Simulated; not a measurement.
Geometry (Å), basis def2-QZVPP:
```xyz
9

H      0.01116    -0.02286     2.10006
N      0.00552     0.00699     1.09243
C     -0.01584     1.14165     0.26594
C      0.01805    -1.10159     0.27979
C     -0.01776     0.81027    -1.07693
C      0.00437    -0.63980    -1.02365
H     -0.02792     2.11063     0.75657
H      0.03526    -2.09640     0.70961
H      0.00994    -1.30350    -1.88423
```

Output of a run of the program:

```
WARN dft: RAYON_NUM_THREADS=4 ignored (pool sized by the plan → 4); use --threads N
Functional definition: PBE0
integrals: 0.37 GiB planned
1103 factors; their error is unknown
mean field: 3.55 GiB planned
mean field evaluation 1: about -5690.2777 eV, gradient 4.9e1 eV
mean field evaluation 2: about -5643.0821 eV, gradient 1.1e2 eV
mean field evaluation 4: about -5696.3448 eV, gradient 1.0e1 eV
mean field evaluation 8: about -5696.6362 eV, gradient 1.8e-1 eV
mean field evaluation 16: about -5696.6450 eV, gradient 4.5e-4 eV
mean field -5696.64500500 eV, -209.3478426090 hartree, gradient 3.3e-5 eV, S^2 0.000000; 0 other end points of the search recorded, 0 dependent functions left out
reference -5696.64503765 eV, -209.3478438091 hartree; 18, 18 occupied and 387, 387 virtual orbitals, 1103 factors
Total energy: -5696.64503765 eV, -209.3478438091 hartree
```

Problem. Write an input that produces this run.

Solution. One answer among several that fit: 
```yaml
crystal:
  periodic: [false, false, false]
  atoms:
    - {symbol: H, position_ang: [0.01116471, -0.02286316, 2.10006054]}
    - {symbol: N, position_ang: [0.00552309, 0.00699052, 1.09243157]}
    - {symbol: C, position_ang: [-0.01584127, 1.14164578, 0.26594390]}
    - {symbol: C, position_ang: [0.01804917, -1.10159074, 0.27979305]}
    - {symbol: C, position_ang: [-0.01776430, 0.81027342, -1.07692710]}
    - {symbol: C, position_ang: [0.00437150, -0.63979611, -1.02364815]}
    - {symbol: H, position_ang: [-0.02792192, 2.11063355, 0.75657241]}
    - {symbol: H, position_ang: [0.03526148, -2.09640134, 0.70960952]}
    - {symbol: H, position_ang: [0.00994351, -1.30349671, -1.88423371]}
basis:
  gaussian:
    orbitals: def2-QZVPP.json
hamiltonian:
  xc: {name: PBE0}
total_charge: -1
``` A basis named .json is the Basis Set Exchange file of that set.

Keys are those of the program.
